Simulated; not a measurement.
Several starts with the same atoms were relaxed. S3. Multiplicity 1 throughout.

Level of theory: PBE/def2-TZVP, restricted.

|  | start | first stationary point | final structure | point group | ΔE (kcal/mol) |
|---|---|---|---|---|---|
| A | zigzag chain | minimum | network as at the start; a bent chain S–S–S | C2v | 0.0 |
| B | linear chain | saddle of order 2 (D∞h; mode on S; against the end: S–S 2.06 against 1.93 Å; sorted bond angles differing by up to 62°) | network as at the start; a bent chain S–S–S | C2v | 0.0 |
| C | planar ring | minimum | network as at the start; planar, 3 bonds (3 S with 2 neighbours) s1ss1 | D3h | 10.5 |

A symmetric start tends to keep its symmetry and may stop on a saddle point; such points were followed down their imaginary modes. ΔE is the electronic energy of the final structure above the lowest one found. Bonds are judged by distance (1.2 times the sum of covalent radii, 1.32 for bridging hydrogen, 1.5 where pieces are held stiffly; atoms across a flat four-ring of two O, N, S or halogen bridges, and doubly bridged s-block atoms, are not joined). An optimiser finds the nearest stationary point, so a lower structure may exist.
The multiplicity was held at 1; other spin states were not compared, and one may lie lower.
